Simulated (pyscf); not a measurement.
Routes from H₃C–SH + H₂S

Candidate steps break at most two bonds and form at most two. Each was searched with GFN2-xTB (tblite) first. Optimised with ωB97X-D3(BJ)/def2-SVP in PySCF. MP2 and CC: frozen core, UHF for open shells. ΔMP2 is the change of the MP2 total energy from the triple- to the quadruple-zeta basis. Energies: CCSD(T)/def2-TZVPP + ΔMP2(QZVPP), kcal/mol, from the separated reactants, singlet surface.

| products | type | ΔE‡ | ΔE | ΔG‡ 298 K | ΔG‡ 900 K | ν‡ (cm⁻¹) |
|---|---|---|---|---|---|---|
| H₃C–SH + H₂S | four-centre exchange (H–S, H–S broken, H–S, H–S formed) | 44.0 | 0.0 | 52.3 | 72.9 | 1982i |
| H₃C–SH + H₂S | four-centre exchange (C–S, H–S broken, C–S, H–S formed) | 82.0 | 0.0 | 88.8 | 106.3 | 1486i |

Candidates for which no direct saddle was found, with how the search ended (this doesn't prove that none exists):
- CH₄ + HS–SH: saddle found joins the same species on both sides

Plain bond fissions and candidates not yet searched are not listed, and one of them may be faster. Each barrier is that of the saddle found; lower ones may exist. The CCSD(T) − MP2 part came from the unnamed code, without density fitting, on the same reference. The largest closed-shell T1 diagnostic is 0.033, which may signal static correlation.
